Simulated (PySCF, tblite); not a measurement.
# C₄H₄O₂: changes of charge

Aim: compute the changes of charge of C₄H₄O₂ (`CC#CC(=O)O`).

Computed with tblite 0.8.0 and PySCF 2.14.0 and routines of our own; the level stands in each step. Atoms count from 0.

## Step 1: The starting structure

10 atoms, charge 0, multiplicity 1; geometry from: start built from the parent or by distance geometry.

## Step 2: Relaxing the molecule with GFN2-xTB

The job: settings as JSON, then the geometry in Å.

```
{"job": {"kind": "relax", "xc": "GFN2-xTB", "basis": "xTB"}, "charge": 0, "multiplicity": 1}
C     -2.201200    -0.165900     0.330400
C     -0.800000     0.049500     0.065400
C      0.406900     0.190900    -0.121600
C      1.792100     0.388600    -0.383700
O      2.252000     1.441600    -0.844000
O      2.628300    -0.699700    -0.034200
H     -2.437300    -1.131400     0.784000
H     -2.730700    -0.101300    -0.651500
H     -2.541600     0.689000     0.970900
H      3.649100    -0.652000    -0.160800
```

The run is started by

```bash
$ OMP_NUM_THREADS=1 python redox_run.py task.json out
```

One launch serves the whole session: the jobs run in the order shown.

Standard output:

```text
step      E/eV     max force
  0    -507.75176    3.037
  1    -507.80481    6.131
  2    -508.00137    2.106
  3    -508.03092    2.365
  4    -508.09471    0.734
  5    -508.13990    0.750
  6    -508.15847    0.587
  7    -508.16640    0.186
  8    -508.17108    0.272
  9    -508.17697    0.361
 10    -508.17889    0.197
 11    -508.17935    0.036
 12    -508.17946    0.034
 13    -508.17954    0.036
 14    -508.17958    0.025
 15    -508.17960    0.014
 16    -508.17962    0.016
 17    -508.17963    0.017
 18    -508.17964    0.010
 19    -508.17964    0.006
```

Hardware: 1 thread of Arm Neoverse N1, shared host.

The steps of the relaxation:

```tsv
step	energy from step 0 (eV)	largest force (eV/Å)
0	0.0000	3.0365
1	-0.0530	6.1305
2	-0.2496	2.1060
3	-0.2792	2.3647
4	-0.3430	0.7335
5	-0.3881	0.7496
6	-0.4067	0.5870
7	-0.4146	0.1865
8	-0.4193	0.2717
9	-0.4252	0.3611
10	-0.4271	0.1967
11	-0.4276	0.0364
12	-0.4277	0.0344
13	-0.4278	0.0361
14	-0.4278	0.0253
15	-0.4278	0.0145
16	-0.4279	0.0163
17	-0.4279	0.0169
18	-0.4279	0.0100
19	-0.4279	0.0062
```

Close pairs (by a distance rule), those that changed most:

```tsv
bond	before (Å)	after (Å)	change (Å)
C3–O5	1.416	1.343	-0.074
O5–H9	1.030	0.970	-0.060
C3–O4	1.238	1.204	-0.034
C0–H8	1.121	1.089	-0.032
C0–H7	1.117	1.090	-0.028
C1–C2	1.229	1.203	-0.026
C2–C3	1.424	1.434	+0.011
C0–H6	1.093	1.089	-0.003
```

The end geometry stands in the next job.

## Step 3: Vibrational analysis with GFN2-xTB

The job: settings as JSON, then the geometry in Å.

```
{"job": {"kind": "ir", "xc": "GFN2-xTB", "basis": "xTB"}, "charge": 0, "multiplicity": 1}
C     -2.173966    -0.138300     0.307245
C     -0.762817     0.020886     0.075627
C      0.418954     0.144599    -0.113920
C      1.814852     0.361372    -0.363277
O      2.282355     1.371195    -0.822309
O      2.556663    -0.703881    -0.020636
H     -2.374006    -1.098910     0.780004
H     -2.707087    -0.087572    -0.641574
H     -2.529418     0.662731     0.954550
H      3.492236    -0.522810    -0.200765
```

Standard output:

```text
mode    cm-1     km/mol
  1      11.7      0.62
  2     105.3      3.52
  3     145.2      3.43
  4     277.4      0.47
  5     315.9      0.12
  6     451.4     19.18
  7     554.5      2.53
  8     598.7     96.04
  9     705.3    146.09
 10     729.2     63.29
 11    1006.6     12.74
 12    1018.9     34.51
 13    1082.7    264.71
 14    1143.2    113.27
 15    1280.9    175.76
 16    1379.3      4.71
 17    1435.2      9.67
 18    1436.1      8.81
 19    1761.8    522.32
 20    2363.6    304.61
 21    3010.9      9.08
 22    3013.6     10.11
 23    3017.5     11.12
 24    3454.8     38.29
ZPE 181.231  H(298)-E 201.961  G(298)-E 99.206 kJ/mol  S 344.64 J/(mol K)
```

Which atoms move in the most intense modes:

```tsv
cm⁻¹	km/mol	atoms
599	96.0	H9 77 %, C3 11 %
705	146.1	C3 65 %, H9 11 %
729	63.3	C3 21 %, O4 19 %, C0 19 %, O5 17 %
1083	264.7	O5 31 %, C3 22 %, C0 12 %, C2 12 %
1143	113.3	H9 58 %, O5 15 %
1281	175.8	C3 48 %, H9 13 %, C1 11 %, C2 11 %
1762	522.3	C3 62 %, O4 35 %
2364	304.6	C1 51 %, C2 48 %
```

## Step 4: Optimising the geometry at PBE0-D3(BJ)/def2-SVP

Settings changed since step 3:

```diff
@@ -1,2 +1,2 @@
-{"job": {"kind": "ir", "xc": "GFN2-xTB", "basis": "xTB"}, "charge": 0, "multiplicity": 1}
+{"job": {"xc": "PBE0", "basis": "def2-SVP", "d3": "d3bj", "grid": 1, "kind": "geom"}, "charge": 0, "multiplicity": 1}
 C     -2.173966    -0.138300     0.307245
```

Standard output:

```text
step   0  E = -304.66430001  max force = 0.015601
step   1  E = -304.66524229  max force = 0.003439
step   2  E = -304.66532898  max force = 0.002691
step   3  E = -304.66536840  max force = 0.001223
step   4  E = -304.66538406  max force = 0.001205
step   5  E = -304.66539748  max force = 0.000483
step   6  E = -304.66540369  max force = 0.000312
optimisation converged
```

It took 33 s on 1 thread of Arm Neoverse N1, shared host.

Relaxation path:

```tsv
step	energy from step 0 (eV)	largest force component (eV/Å)
0	0.0000	0.8022
1	-0.0256	0.1768
2	-0.0280	0.1384
3	-0.0291	0.0629
4	-0.0295	0.0620
5	-0.0299	0.0248
6	-0.0300	0.0160
```

Close pairs (by a distance rule), those that changed most:

```tsv
bond	before (Å)	after (Å)	change (Å)
C2–C3	1.434	1.447	+0.013
C0–H7	1.090	1.101	+0.012
C0–H8	1.089	1.101	+0.011
C0–H6	1.089	1.101	+0.011
C0–C1	1.439	1.449	+0.010
C1–C2	1.203	1.213	+0.009
C3–O5	1.343	1.338	-0.004
O5–H9	0.970	0.970	+0.000
```

The next job starts from the end point, and lists it.

```tsv
at the end point	value
point group (found at 0.08 Å tolerance)	C1
rotational constants (GHz, main isotopes)	11.414, 1.746, 1.529
dipole moment (D)	2.38
```

## Step 5: Single point (C4H4O2): PBE0-D3(BJ)/ma-def2-TZVP

Geometry: PBE0-D3(BJ)/def2-SVP.

The job: settings as JSON, then the geometry in Å.

```
{"job": {"kind": "sp", "xc": "PBE0", "basis": "ma-def2-TZVP", "d3": "d3bj", "grid": 2}, "charge": 0, "multiplicity": 1}
C     -2.171005    -0.117322     0.392072
C     -0.753769     0.017093     0.121071
C      0.432506     0.132168    -0.102649
C      1.836937     0.346047    -0.379244
O      2.326085     1.414130    -0.640401
O      2.542910    -0.788907    -0.309248
H     -2.397076    -1.086410     0.862183
H     -2.749861    -0.046556    -0.542033
H     -2.516656     0.684154     1.062999
H      3.460431    -0.546340    -0.510891
```

Standard output:

```text
coarse grid: 9000 points
cycle   1  E = -304.8568267728  dE =  1.046e+00  |g| = 9.400e-01  |ddm| = 3.978e+00
cycle   2  E = -304.5015557753  dE =  3.553e-01  |g| = 1.676e+00  |ddm| = 4.835e+00
cycle   3  E = -304.9990469498  dE = -4.975e-01  |g| = 3.306e-01  |ddm| = 3.159e+00
cycle   4  E = -305.0192387944  dE = -2.019e-02  |g| = 8.752e-02  |ddm| = 4.467e-01
cycle   5  E = -305.0203757715  dE = -1.137e-03  |g| = 2.628e-02  |ddm| = 1.987e-01
cycle   6  E = -305.0205380484  dE = -1.623e-04  |g| = 4.659e-03  |ddm| = 7.926e-02
cycle   7  E = -305.0205421482  dE = -4.100e-06  |g| = 1.664e-03  |ddm| = 9.184e-03
final grid: 88736 points
cycle   8  E = -305.0120585979  dE = -3.481e-05  |g| = 1.046e-02  |ddm| = 2.435e-01
cycle   9  E = -305.0120175566  dE =  4.104e-05  |g| = 1.830e-02  |ddm| = 2.902e-02
cycle  10  E = -305.0120766930  dE = -5.914e-05  |g| = 2.640e-03  |ddm| = 1.950e-02
cycle  11  E = -305.0120779767  dE = -1.284e-06  |g| = 4.781e-04  |ddm| = 4.024e-03
cycle  12  E = -305.0120780102  dE = -3.356e-08  |g| = 1.801e-04  |ddm| = 6.351e-04
cycle  13  E = -305.0120780161  dE = -5.910e-09  |g| = 7.956e-05  |ddm| = 3.120e-04
converged SCF energy = -305.0120780161
```

It took 20 s on 1 thread of Arm Neoverse N1, shared host.

Orbitals, density, ELF and potential are computed afterwards from the orbital file.

Frontier orbitals at PBE0/ma-def2-TZVP, with the share of their density that lies nearest to each atom:

```tsv
orbital	energy (eV)	lies on
HOMO	-7.95	O4 30 %; C1, C2 about 29 % each
LUMO	-1.21	C1, C3 about 26 % each; O4 19 %; C2 12 %
```

ELF in a plane through or near 8 of the atoms.

Values, 10 rows by 14 columns:
```
0.00 0.00 0.00 0.00 0.00 0.00 0.00 0.00 0.00 0.00 0.00 0.00 0.00 0.00
0.00 0.00 0.00 0.01 0.08 0.07 0.00 0.00 0.00 0.00 0.00 0.00 0.00 0.00
0.00 0.00 0.01 0.36 0.75 0.62 0.01 0.02 0.00 0.00 0.00 0.00 0.00 0.00
0.00 0.00 0.11 0.85 0.52 0.63 0.08 0.64 0.17 0.12 0.40 0.04 0.00 0.00
0.00 0.00 0.01 0.27 0.69 0.31 0.53 0.88 0.70 0.56 0.71 0.10 0.00 0.00
0.00 0.00 0.35 0.65 0.76 0.50 0.30 0.70 0.58 0.29 0.50 0.06 0.00 0.00
0.00 0.00 0.55 0.89 0.40 0.31 0.38 0.74 0.34 0.90 0.98 0.30 0.00 0.00
0.00 0.00 0.01 0.18 0.76 0.32 0.01 0.12 0.01 0.74 0.96 0.16 0.00 0.00
0.00 0.00 0.00 0.01 0.10 0.02 0.00 0.00 0.00 0.02 0.02 0.00 0.00 0.00
0.00 0.00 0.00 0.00 0.00 0.00 0.00 0.00 0.00 0.00 0.00 0.00 0.00 0.00
```
The map spans 12.2 Å across and 7.9 Å up, centred on the molecule. Atoms in the plane (x, y in Å): C0 (2.2, -0.1), C1 (0.8, 0.0), C2 (-0.4, 0.1), C3 (-1.9, 0.3), O4 (-2.4, 1.4), O5 (-2.5, -0.9), H6 (2.5, -1.1), H9 (-3.5, -0.7).

log10 of the density (e/Å³) in the same plane.

Values, 10 rows by 14 columns:
```
-4.0 -4.0 -4.0 -4.0 -3.7 -3.9 -4.0 -4.0 -4.0 -4.0 -4.0 -4.0 -4.0 -4.0
-4.0 -4.0 -3.7 -2.6 -2.1 -2.3 -3.1 -3.6 -3.9 -4.0 -4.0 -4.0 -4.0 -4.0
-4.0 -4.0 -2.8 -1.3 -0.6 -1.2 -2.3 -2.5 -2.8 -2.9 -2.9 -3.4 -4.0 -4.0
-4.0 -3.7 -2.2 -0.3  1.6 -0.2 -1.2 -1.1 -1.4 -1.4 -1.4 -2.3 -3.8 -4.0
-4.0 -3.6 -2.2 -0.8  0.3  0.3  0.1  0.1 -0.1 -0.1 -0.3 -1.6 -3.4 -4.0
-4.0 -3.3 -1.8 -0.4  0.2  0.1  0.3  0.4  0.3  1.4 -0.1 -1.6 -3.4 -4.0
-4.0 -3.3 -1.6  0.1  1.3 -0.5 -0.9 -0.7 -0.8 -0.2 -0.2 -1.7 -3.5 -4.0
-4.0 -4.0 -2.6 -1.3 -0.7 -1.4 -2.2 -2.1 -2.2 -1.5 -1.4 -2.4 -3.9 -4.0
-4.0 -4.0 -3.7 -2.6 -2.1 -2.5 -3.2 -3.2 -3.3 -2.7 -2.7 -3.4 -4.0 -4.0
-4.0 -4.0 -4.0 -4.0 -3.8 -4.0 -4.0 -4.0 -4.0 -4.0 -4.0 -4.0 -4.0 -4.0
```
The map spans 12.2 Å across and 7.9 Å up, centred on the molecule. Atoms in the plane (x, y in Å): C0 (2.2, -0.1), C1 (0.8, 0.0), C2 (-0.4, 0.1), C3 (-1.9, 0.3), O4 (-2.4, 1.4), O5 (-2.5, -0.9), H6 (2.5, -1.1), H9 (-3.5, -0.7).

On the surface of density 0.002 e/bohr³ the electrostatic potential runs from -1.62 V near O4 to 2.52 V near H9.

## Step 6: Single point (C₄H₄O₂+ (doublet)): PBE0-D3(BJ)/ma-def2-TZVP

Geometry: PBE0-D3(BJ)/def2-SVP, that of another charge or spin state.

Settings changed since step 5:

```diff
@@ -1,2 +1,2 @@
-{"job": {"kind": "sp", "xc": "PBE0", "basis": "ma-def2-TZVP", "d3": "d3bj", "grid": 2}, "charge": 0, "multiplicity": 1}
+{"job": {"kind": "sp", "xc": "PBE0", "basis": "ma-def2-TZVP", "d3": "d3bj", "grid": 2}, "charge": 1, "multiplicity": 2}
 C     -2.171005    -0.117322     0.392072
```

Standard output:

```text
final grid: 88736 points
cycle   1  E = -304.6421259222  dE =  7.418e-10  |g| = 4.525e-05  |ddm| = 8.561e-05
converged SCF energy = -304.6421259222
```

Wall time 89 s (1 thread of Arm Neoverse N1, shared host).

## Step 7: Optimising the geometry with GFN2-xTB

This step treats C4H4O2+ (doublet), labelled `C/[C]=[C+]/C(=O)O` (the label fixes atoms and charge, not where charge and spin sit).

The job: settings as JSON, then the geometry in Å.

```
{"job": {"kind": "relax", "xc": "GFN2-xTB", "basis": "xTB"}, "charge": 1, "multiplicity": 2}
C     -2.154800    -0.123400     0.386800
C     -0.764500     0.025700     0.098100
C      0.450000     0.124600    -0.099500
C      1.834400     0.360700    -0.399800
O      2.322900     1.410300    -0.629100
O      2.531900    -0.790600    -0.318000
H     -2.396700    -1.080600     0.851200
H     -2.738400    -0.037500    -0.537000
H     -2.507600     0.677300     1.061800
H      3.451100    -0.549000    -0.505600
```

Standard output:

```text
step      E/eV     max force
  0    -493.29909    3.776
  1    -493.40021    2.626
  2    -493.46952    1.037
  3    -493.50435    1.425
  4    -493.56161    1.396
  5    -493.60447    0.504
  6    -493.61249    0.390
  7    -493.62303    0.392
  8    -493.63113    0.296
  9    -493.63634    0.194
 10    -493.63922    0.196
 11    -493.64159    0.201
 12    -493.64337    0.152
 13    -493.64469    0.116
 14    -493.64595    0.137
 15    -493.64726    0.141
 16    -493.64844    0.108
 17    -493.64935    0.099
 18    -493.65007    0.088
 19    -493.65074    0.113
 20    -493.65142    0.089
 21    -493.65203    0.081
 22    -493.65251    0.074
 23    -493.65294    0.099
 24    -493.65344    0.113
 25    -493.65412    0.102
 26    -493.65503    0.114
 27    -493.65615    0.118
 28    -493.65731    0.095
 29    -493.65835    0.088
 30    -493.65927    0.093
 31    -493.66002    0.089
 32    -493.66044    0.070
 33    -493.66058    0.024
 34    -493.66060    0.010
 35    -493.66061    0.014
 36    -493.66062    0.014
 37    -493.66063    0.010
```

Hardware: 1 thread of Arm Neoverse N1, shared host.

The steps of the relaxation: (not every step is listed)

```tsv
step	energy from step 0 (eV)	largest force (eV/Å)
0	0.0000	3.7764
1	-0.1011	2.6259
2	-0.1704	1.0366
3	-0.2053	1.4253
4	-0.2625	1.3958
5	-0.3054	0.5043
6	-0.3134	0.3902
7	-0.3239	0.3920
8	-0.3320	0.2960
10	-0.3401	0.1965
12	-0.3443	0.1523
14	-0.3469	0.1373
16	-0.3494	0.1085
18	-0.3510	0.0881
20	-0.3523	0.0887
22	-0.3534	0.0743
24	-0.3544	0.1134
26	-0.3559	0.1137
28	-0.3582	0.0952
30	-0.3602	0.0925
32	-0.3614	0.0700
33	-0.3615	0.0240
34	-0.3615	0.0100
35	-0.3615	0.0137
36	-0.3615	0.0142
37	-0.3615	0.0098
```

Close pairs (by a distance rule), those that changed most:

```tsv
bond	before (Å)	after (Å)	change (Å)
C3–O5	1.349	1.277	-0.072
C3–O4	1.180	1.216	+0.036
C0–C1	1.428	1.398	-0.030
C0–H6	1.091	1.101	+0.010
O5–H9	0.969	0.978	+0.009
C1–C2	1.234	1.228	-0.007
C0–H8	1.105	1.099	-0.006
C0–H7	1.096	1.094	-0.002
```

The next job starts from the end point, and lists it.

## Step 8: Harmonic vibrations with GFN2-xTB

The job: settings as JSON, then the geometry in Å.

```
{"job": {"kind": "ir", "xc": "GFN2-xTB", "basis": "xTB"}, "charge": 1, "multiplicity": 2}
C     -2.143064    -0.058769     0.357393
C     -0.770403     0.043715     0.113601
C      0.439591    -0.018552    -0.084015
C      1.832765     0.205335    -0.358044
O      1.958492     1.395834    -0.573927
O      2.671591    -0.756839    -0.343473
H     -2.402382    -1.010794     0.845703
H     -2.707677     0.006905    -0.577457
H     -2.446649     0.719402     1.071815
H      3.596004    -0.508871    -0.542792
```

Standard output:

```text
mode    cm-1     km/mol
  1     -11.8      6.24
  2     102.3      8.94
  3     156.4     15.77
  4     310.1     28.83
  5     330.5      0.66
  6     427.4     56.12
  7     485.4     59.48
  8     615.5     31.13
  9     680.9    224.90
 10     735.2     80.04
 11     858.3     58.25
 12     916.9     87.16
 13    1112.4    237.03
 14    1158.3     81.73
 15    1216.3     91.03
 16    1251.1    381.75
 17    1309.0    245.27
 18    1375.4     10.14
 19    1702.5    588.14
 20    2174.3    550.00
 21    2863.7    103.16
 22    2910.6    203.96
 23    2968.2     78.08
 24    3324.5    311.13
ZPE 173.440  H(298)-E 194.303  G(298)-E 89.924 kJ/mol  S 350.09 J/(mol K)
```

Hardware: 1 thread of Arm Neoverse N1, shared host.

The strongest bands and the atoms that carry them (share of the mass-weighted mode):

```tsv
cm⁻¹	km/mol	atoms
681	224.9	H9 48 %, C3 31 %, O5 15 %
1112	237.0	H9 61 %, O5 25 %
1251	381.8	H8 49 %, H6 36 %
1309	245.3	H7 31 %, C3 18 %, H8 18 %, H6 12 %
1702	588.1	C3 65 %, O4 27 %
2174	550.0	C1 52 %, C2 45 %
2911	204.0	H8 75 %, H6 20 %
3324	311.1	H9 94 %
```

(Part 1 of 3 ends here.)
